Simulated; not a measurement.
The input, for the program:

```yaml
crystal:
  periodic: [false, false, false]
  atoms:
    - {symbol: P, position_ang: [0.000000, 0.000000, 2.021772]}
    - {symbol: Be, position_ang: [0.000000, 0.000000, -0.262443]}
    - {symbol: H, position_ang: [0.000000, 0.000000, -1.759329]}
basis:
  gaussian: {orbitals: 6-31G}
magnetization: {spin_polarized: false}
correlation: {method: ccsd_t, electrons: outside_noble_gas}
scf: {lower_state_search: off}
```

```sh
$ dft run in.yaml --threads 1 --pin off --events-out ev --progress --plain --max-ram 2393MiB
```

The program prints:

```
these checks for a lower state are left out or cut short: stability, starts, cluster_reference, orbital_swaps, neighbouring_geometries, increment
297 factors; integrals over basis functions are off by at most 2.1e-4 eV
mean field evaluation 1: about -9681.5842 eV, gradient 8.4e0 eV
mean field evaluation 2: about -9681.5830 eV, gradient 8.4e0 eV
mean field evaluation 4: about -9682.1431 eV, gradient 3.7e-1 eV
mean field evaluation 8: about -9682.1440 eV, gradient 6.3e-4 eV
mean field -9682.14402843 eV, -355.8122302519 hartree, gradient 5.9e-6 eV, S^2 0.000000; 0 other end points of the search recorded, 0 dependent functions left out
6 core orbitals not correlated: weight in the atoms' cores, before any rotation towards them, 1.000 or more for the frozen orbitals, at most 0.000 for the correlated occupied ones
reference -9682.14402843 eV, -355.8122302519 hartree; 4, 4 occupied and 14, 14 virtual orbitals, 297 factors
second order -1.59129631 eV of doubles, -0.00000000 eV of singles
cycle   1  -1.96292657 eV  change   -3.7e-1 eV  update   7.3e-2
cycle   2  -2.17320831 eV  change   -2.1e-1 eV  update   3.4e-2
cycle   3  -2.20645661 eV  change   -3.3e-2 eV  update   1.7e-2
cycle   4  -2.20930468 eV  change   -2.8e-3 eV  update   1.3e-2
cycle   5  -2.21790475 eV  change   -8.6e-3 eV  update   1.1e-2
cycle   6  -2.23268734 eV  change   -1.5e-2 eV  update   9.2e-3
cycle   7  -2.24692548 eV  change   -1.4e-2 eV  update   6.4e-3
cycle   8  -2.25563336 eV  change   -8.7e-3 eV  update   3.3e-3
cycle   9  -2.25680093 eV  change   -1.2e-3 eV  update   1.7e-3
cycle  10  -2.25714850 eV  change   -3.5e-4 eV  update   7.9e-4
cycle  11  -2.25737617 eV  change   -2.3e-4 eV  update   3.2e-4
cycle  12  -2.25733618 eV  change    4.0e-5 eV  update   8.8e-5
cycle  13  -2.25731894 eV  change    1.7e-5 eV  update   3.8e-5
cycle  14  -2.25728993 eV  change    2.9e-5 eV  update   1.4e-5
cycle  15  -2.25728779 eV  change    2.1e-6 eV  update   4.4e-6
perturbative correction -0.09096068 eV, -0.0033427435 hartree
Total energy: -9684.49227691 eV, -355.8985267917 hartree
Checks for a lower state left out: stability, starts, cluster_reference, orbital_swaps, neighbouring_geometries, increment
```

Ran on 1 thread of Arm Neoverse V1, shared host: 0.18 s wall, 0.16 GiB peak host memory.
